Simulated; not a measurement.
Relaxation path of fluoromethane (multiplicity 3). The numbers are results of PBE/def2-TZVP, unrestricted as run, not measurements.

```xyz
5

C     -0.0659    -0.0306    -0.0071
F      1.2398    -0.1959    -0.1377
H     -0.3504    -0.1490     1.0511
H     -0.2851     1.0659    -0.2931
H     -0.5384    -0.6904    -0.6132
```
Charge 0, spin multiplicity 3.

Energy above the end point at the optimiser's evaluations (trial steps that it rejected included):

```
evaluation | kcal/mol
        1 | ############################## 101.26
        3 | ############## 47.74
        4 | ######## 28.55
        6 | ## 7.37
        8 | # 2.04
        9 |  1.00
       11 |  0.14
       13 |  0.04
       14 |  0.02
       16 |  0.00
       18 |  0.00
       20 |  0.00
       21 |  0.00
       23 |  0.00
       25 |  0.00
       26 |  0.00
       28 |  0.00
       30 |  0.00
       31 |  0.00
       33 |  0.00
```

Distances along the way (Å):

```csv
evaluation,F2–H4,C1–H4
1,1.99,1.15
7,2.06,2.53
13,3.20,3.75
20,3.37,3.99
26,3.34,4.01
33,3.34,4.08
```

Outcome: it ends as separated CH2F + H (closest contact F2···H4 3.3 Å), SMILES [CH2]F.[H]; very flat minimum (lowest mode 11 cm⁻¹; its symmetry is not resolved) (C1). Which piece holds the spin is not read from the run. Distances between the pieces and their soft modes are only loosely converged. At this level the state lies 103.6 kcal/mol above the end found at multiplicity 1. <S²> = 2.00.
